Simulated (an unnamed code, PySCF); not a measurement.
This unnamed-code input computes a CCSD(T)/cc-pVDZ energy:

Unnamed-code input:
```yaml
crystal:
  periodic: [false, false, false]
  atoms:
    - {symbol: C, position_ang: [-0.04566875, -0.39730660, 0.75842068]}
    - {symbol: N, position_ang: [-0.06068296, 0.82151507, 0.08928388]}
    - {symbol: C, position_ang: [-0.09709549, -0.43786549, -0.70192434]}
    - {symbol: H, position_ang: [0.80979662, 1.34633935, 0.06235923]}
    - {symbol: H, position_ang: [-1.03269690, -0.61561274, -1.21833865]}
    - {symbol: H, position_ang: [0.71084104, -0.74816657, 1.44822405]}
    - {symbol: H, position_ang: [0.79342538, -0.72213289, -1.25620991]}
basis:
  gaussian:
    orbitals: cc-pVDZ
magnetization: {spin_polarized: true, initial_magnetization: 1}
correlation: {method: ccsd_t, electrons: outside_noble_gas}
```

Task: Write an input for the same energy in PySCF and say what it gives.

Result: 
```python
from pyscf import gto, scf, mp, cc as ccmod

mol = gto.M(
    atom='''
    C    -0.04566875   -0.39730660    0.75842068
    N    -0.06068296    0.82151507    0.08928388
    C    -0.09709549   -0.43786549   -0.70192434
    H     0.80979662    1.34633935    0.06235923
    H    -1.03269690   -0.61561274   -1.21833865
    H     0.71084104   -0.74816657    1.44822405
    H     0.79342538   -0.72213289   -1.25620991
    ''',
    basis='cc-pvdz',
    charge=0,
    spin=1,
    verbose=4,
)

mf = scf.UHF(mol)
mf.conv_tol = 1e-10
mf.max_cycle = 100
mf.kernel()
mo, _, stable, _ = mf.stability(return_status=True)
if not stable:
    mf.kernel(mf.make_rdm1(mo, mf.mo_occ))
mp2 = mp.MP2(mf, frozen=3).run()
cc = ccmod.CCSD(mf, frozen=3)
cc.max_cycle = 100
cc.kernel()
et = cc.ccsd_t()
print(f'E(CCSD(T)) = {cc.e_tot + et:.9f}')
```
It gives -132.87527 Eh, and the unnamed code -132.87527 Eh, a difference of 0.00 mEh.

It need not be the lowest isomer of its formula.
